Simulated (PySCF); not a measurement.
Donors bound to B(CH3)3. Isolated molecules, 0 K electronic values unless said otherwise. One relaxed conformer stands for each flexible species; it need not be the lowest. Strings in code marks are SMILES.

These are M06-2X/def2-TZVP // B3LYP-D3(BJ)/def2-SVP (PySCF 2.14.0) values and carry that method's errors. All candidates: neutral, multiplicity 1. Delta-SCF ions had no search for a lower state. Excitations are Tamm–Dancoff values on a coarser integration grid. The basis has no diffuse functions, so Rydberg states are missing or too high.

The T1 excitation (TDA) is 6.57 eV and the S1 excitation (TDA) is 7.18 eV. The vertical ionisation energy (Delta-SCF) comes out as 12.36 eV.

Question: Which member has these values?
A) `CC#N`
B) [B(CH3)3(O(CH3)2)]
C) `CSC`
D) [B(CH3)3(CH3OH)]

Answer: A, `CC#N`. The others give [B(CH3)3(CH3OH)]: 7.12 eV, 7.22 eV, 9.84 eV; `CSC`: 4.96 eV, 5.36 eV, 8.75 eV; [B(CH3)3(O(CH3)2)]: 7.49 eV, 7.87 eV, 9.83 eV
